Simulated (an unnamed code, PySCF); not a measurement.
Reaction (SMILES): [CH]1CS1 → [CH-]1CS1 (an electron is taken up)
Structures are relaxed separately at B3LYP-D3(BJ)/def2-TZVP in the unnamed code.

Wanted: adiabatic electron affinity (0 K, with B3LYP-D3(BJ) harmonic zero-point energies from PySCF), positive where the reaction releases energy, in eV. Cores are frozen in the correlated levels unless marked. UHF or UKS for open shells. No spin-orbit coupling. No relativistic terms. Anions need diffuse functions: aug- sets have them; def2-D sets add few; the other sets have none. CBS marks a two-point X^-3 extrapolation of the correlation energy; Hartree-Fock from the larger set. The bracket is a focal-point correction in the basis named.

| level | program | adiabatic electron affinity (eV) |
|---|---|---|
| HF/STO-3G | unnamed code | -4.82 |
| HF/aug-cc-pV(D+d)Z | unnamed code | -0.22 |
| revPBE-D4/def2-TZVPD | unnamed code + dftd4 | 0.82 |
| TPSS-D4/def2-TZVPD | PySCF + dftd4 | 0.75 |
| r2SCAN-D3(BJ)/def2-TZVPD | unnamed code + dftd3 | 0.64 |
| PBE0/def2-TZVP | unnamed code | 0.55 |
| PW6B95-D4/def2-TZVPD | PySCF + dftd4 | 0.78 |
| CAM-B3LYP-D3(BJ)/def2-TZVPD | unnamed code + dftd3 | 0.78 |
| RPA@PBE/cc-pV(T+d)Z | unnamed code | 0.88 |
| MP2/cc-pVTZ | unnamed code | 0.69 |
| CCSD/6-31G | unnamed code | 0.00 |
| CCSD/aug-cc-pV(D+d)Z | unnamed code | 0.77 |
| CCSD/cc-pV(T+d)Z | unnamed code | 0.54 |
| CCSD(T)/6-31G* | unnamed code | -0.13 |
| RI-MP2/CBS(aug-cc-pV(T+d)Z,aug-cc-pV(Q+d)Z)+[CCSD(T)-MP2]/aug-cc-pV(D+d)Z | unnamed code | 0.98 |
